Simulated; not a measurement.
in.yaml

```yaml
crystal:
  periodic: [false, false, false]
  atoms:
    - {symbol: Si, position_ang: [0.000000, -0.033619, 0.933783]}
    - {symbol: Al, position_ang: [0.000000, -0.014318, -0.975120]}
    - {symbol: H, position_ang: [0.000000, 1.320065, 0.083802]}
basis:
  gaussian: {orbitals: 6-31G}
magnetization: {spin_polarized: false, initial_magnetization: 2}
correlation: {method: fic_mrcisd_q, electrons: outside_noble_gas, active_space: {window: {electrons: 2, orbitals: 5}, states: [{multiplicity: 3, weights: [1, 1, 1]}], root: 1}}
```

```sh
$ dft run in.yaml --threads 1 --pin off --events-out ev --progress --plain --max-ram 2393MiB
```

The program prints:

```
567 factors; integrals over basis functions are off by at most 7.7e-8 eV
mean field evaluation 1: about -14453.8810 eV, gradient 6.0e0 eV
mean field evaluation 2: about -14453.8883 eV, gradient 6.0e0 eV
mean field evaluation 4: about -14454.2122 eV, gradient 1.3e0 eV
mean field evaluation 8: about -14454.2421 eV, gradient 2.5e-1 eV
mean field evaluation 16: about -14453.5271 eV, gradient 3.1e0 eV
mean field -14454.25294319 eV, -531.1839982177 hartree, gradient 2.5e-6 eV, S^2 2.000000; 2 other end points of the search recorded, 0 dependent functions left out
reference -14454.25294319 eV, -531.1839982177 hartree; 15, 13 occupied and 13, 15 virtual orbitals, 567 factors
state -14454.22752941 eV, -531.1830642784 hartree
state -14451.21945360 eV, -531.0725195316 hartree
state -14450.72411932 eV, -531.0543163325 hartree
contracted CI cycle   1: correlation 0.00000000 eV, 0.0000000000 hartree, residual 8.94e0 eV
contracted CI cycle   2: correlation -2.27470000 eV, -0.0835936831 hartree, residual 2.22e0 eV
contracted CI cycle   3: correlation -2.45267773 eV, -0.0901342443 hartree, residual 7.23e-1 eV
contracted CI cycle   4: correlation -2.47186258 eV, -0.0908392742 hartree, residual 2.45e-1 eV
contracted CI cycle   5: correlation -2.47433419 eV, -0.0909301042 hartree, residual 8.85e-2 eV
...
contracted CI cycle   6: correlation -2.79401243 eV, -0.1026780630 hartree, residual 7.58e-2 eV
contracted CI cycle   7: correlation -2.79427002 eV, -0.1026875293 hartree, residual 2.92e-2 eV
contracted CI cycle   8: correlation -2.79431016 eV, -0.1026890044 hartree, residual 1.28e-2 eV
contracted CI cycle   9: correlation -2.79432073 eV, -0.1026893927 hartree, residual 7.28e-3 eV
contracted CI cycle  10: correlation -2.79432422 eV, -0.1026895212 hartree, residual 4.04e-3 eV
contracted CI cycle  11: correlation -2.79432537 eV, -0.1026895632 hartree, residual 2.50e-3 eV
contracted CI cycle  12: correlation -2.79432587 eV, -0.1026895815 hartree, residual 1.70e-3 eV
contracted CI cycle  13: correlation -2.79432605 eV, -0.1026895884 hartree, residual 8.84e-4 eV
contracted CI cycle  14: correlation -2.79432609 eV, -0.1026895899 hartree, residual 3.66e-4 eV
contracted CI cycle  15: correlation -2.79432610 eV, -0.1026895901 hartree, residual 1.53e-4 eV
state -14450.72411932 eV, -531.0543163325 hartree; corrected -14453.94973811 eV, -531.1728556365 hartree
WARN: the results are in doubt because the state at -14451.21945360 eV, -531.0725195316 hartree has the weight 0.46 in contracted CI; more orbitals belong in the active space
WARN: the results are in doubt because the states' residual is 2.4e0 eV, above 1.4e-3 eV
Total energy: -14454.75551585 eV, -531.2024674224 hartree
In doubt: the state at -14451.21945360 eV, -531.0725195316 hartree has the weight 0.46 in contracted CI; more orbitals belong in the active space
In doubt: the states' residual is 2.4e0 eV, above 1.4e-3 eV
```

The run gave no result to rely on (not converged).

Ran on 1 thread of Intel Xeon Platinum 8259CL, shared host: 8.5 s wall, 0.11 GiB peak host memory.
